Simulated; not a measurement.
`C[C@@H](F)[C@@H](C)F` → `CC(C)F` + `[CH]F` at 298.15 K and 1 bar (formal loss of a carbene).

Program: an electronic-structure code. Geometries: PBE0-D4/def2-TZVP. ΔE: electronic, gas phase. CCSD(T)/CBS adds triple-zeta CCSD(T) − MP2 to the extrapolated MP2 energy (def2 sets, frozen cores). This one scheme is used for every species. One conformer a species, not always the lowest.

```json
{"species": "`C[C@@H](F)[C@@H](C)F`", "CCSD(T)/CBS energy (Eh)": "-356.61467", "H − E (kJ/mol)": "328.1", "S (J/(mol·K))": "334.1"}
{"species": "`CC(C)F`", "CCSD(T)/CBS energy (Eh)": "-218.16942", "H − E (kJ/mol)": "267.6", "S (J/(mol·K))": "292.7"}
{"species": "`[CH]F`", "CCSD(T)/CBS energy (Eh)": "-138.29972", "H − E (kJ/mol)": "42.7", "S (J/(mol·K))": "223.2"}
```

H − E and S are ideal-gas, rigid-rotor, harmonic terms from PBE0-D4/def2-TZVP, for one conformer and one mirror image of each species. 1 Eh = 2625.50 kJ/mol, R = 8.31446 J/(mol·K).

**Question.** By hand: ΔE, ΔH, ΔS and ΔG.

**Answer.** ΔE = (-218.16942) + (-138.29972) − (-356.61467) = 0.14553 Eh = 382.1 kJ/mol. Δ(H − E) = 267.6 + 42.7 − 328.1 = -17.8, so ΔH = 364.3 kJ/mol. ΔS = 292.7 + 223.2 − 334.1 = 181.8 J/(mol·K). ΔG = 364.3 − 298.15 × (181.8)/1000 = 310.1 kJ/mol.

**Question.** By hand: the equilibrium constant, and the temperature at which ΔG would vanish if ΔH and ΔS stayed fixed.

**Answer.** log₁₀ K = −ΔG/(RT ln 10) = -54.3. ΔG = 0 at ΔH/ΔS = 2004 K.

The number of gas molecules changes by +1, which sets the sign of ΔS. A doubt of 5 kJ/mol in ΔE shifts log₁₀ K by 0.9 here. Other conformers and mirror images would add mixing entropy, several J/(mol·K) or more a flexible species. These are equilibria of isolated gas molecules and say nothing of rates. Largest T1 diagnostic: 0.018 (customary marks: 0.02 for closed shells, 0.045 for open ones).

Wall-clock times of runs on species here (3 to 14 atoms): PBE0-D4/def2-TZVP relaxation (3 runs), 6 to 22 s each; PBE0-D4/def2-TZVP vibrational analysis (3 runs), 5.5 s to 4 min each. They ran on 2 to 4 threads of AMD EPYC 7R32 (where recorded). Some hosts were shared with other jobs. The program was a development build.
